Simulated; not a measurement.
Species: C$_{2}$H$_{4}$N, charge 0, doublet. C2H4N (SMILES C1C[N]1, doublet).
B3LYP-D3(BJ)/def2-TZVP minimum from the program:
```xyz
7

C     -0.0055    -0.3400     0.7380
N      0.0239     0.9117    -0.0030
C     -0.0125    -0.3447    -0.7357
H     -0.9209    -0.5404     1.2869
H     -0.9331    -0.5486    -1.2745
H      0.9033    -0.5884     1.2783
H      0.8910    -0.5965    -1.2831
```
Charge 0, spin multiplicity 2.

Atomisation energy term by term, kcal/mol (programs: the program). UHF or UKS for unpaired electrons; spin-orbit terms are left out. Correlated methods leave the cores frozen. Rows without X2C or -DK are non-relativistic. CBS(X,Y): correlation extrapolated as X^-3, Hartree-Fock from the larger set. A bracket is a step between two methods taken in the basis named. 'core' is core correlation in cc-pwCVTZ, 'X2C' scalar relativity in cc-pVTZ-DK, both at CCSD(T). For partners of very few electrons the exact lower level stands in for a higher one.

```tsv
term	basis	kcal/mol
Hartree-Fock	aug-cc-pVQZ	436.55
CCSD correlation	CBS(aug-cc-pVTZ,aug-cc-pVQZ)	168.90
(T)	CBS(aug-cc-pVTZ,aug-cc-pVQZ)	11.10
CCSDT(Q) - CCSD(T)	aug-cc-pVDZ	0.48
core correlation	cc-pwCVTZ	2.64
scalar relativity	X2C, cc-pVTZ-DK	-0.49
minus zero-point energy	B3LYP-D3(BJ)/def2-TZVP, harmonic	-34.74
sum: D0		584.4
```
